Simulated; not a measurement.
Molecule: BH, charge 0, multiplicity 3. This is an excited triplet: at this geometry the singlet lies 1.31 eV lower at CCSD(T)/CBS(aug-cc-pVTZ,aug-cc-pVQZ). 
Structure (B3LYP-D3(BJ)/def2-TZVP minimum search):
```
B
H 1 1.1920
```
Charge 0, spin multiplicity 3.

Basis-set convergence of Hartree-Fock and CCSD correlation energies (hartree) with the program. Cores are frozen in the correlated levels unless marked. Open shells are spin-unrestricted. No spin-orbit coupling. No relativistic terms.

```json
[
 {"basis": "aug-cc-pVDZ", "functions": "32", "E(HF)": "-25.11232", "E(corr, CCSD)": "-0.05636"},
 {"basis": "aug-cc-pVTZ", "functions": "69", "E(HF)": "-25.11673", "E(corr, CCSD)": "-0.06486"},
 {"basis": "aug-cc-pVQZ", "functions": "126", "E(HF)": "-25.11805", "E(corr, CCSD)": "-0.06714"}
]
```

Extrapolating the two largest sets (X = 3 and 4) as X^-3: E(corr) = (64·(-0.06714) - 27·(-0.06486))/37 = -0.0688 Eh, an estimate of the basis-set limit. The largest set recovers 97.6 % of it, the smallest 81.9 %.
